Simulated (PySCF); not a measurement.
The scaffold formyl-X carries different groups X. All species are isolated molecules in the gas phase. One relaxed conformer stands for each flexible species; it need not be the lowest. Strings in code marks are SMILES.

B3LYP has the VWN-RPA correlation part, as in Gaussian. Excitations are Tamm–Dancoff values on a coarser integration grid. The basis has no diffuse functions, so Rydberg states are missing or too high.

A: X = H (`C=O`)
B: X = selanyl (`[SeH]C=O` (O–C–Se–H torsion 180°))
C: X = ethyl
D: X = thioformyl (`C(=O)C=S` (O–C–C–S torsion 180°))
E: X = acetyl
F: X = formyl (`O=CC=O` (O–C–C–O torsion 180°))

Question: Order them by T1 excitation (TDA) (lowest first) at the level B3LYP-D3(BJ)/def2-TZVP in PySCF 2.14.0.

Answer: D (1.21 eV), F (2.01 eV), E (2.11 eV), A (3.36 eV), C (3.66 eV), B (3.93 eV)
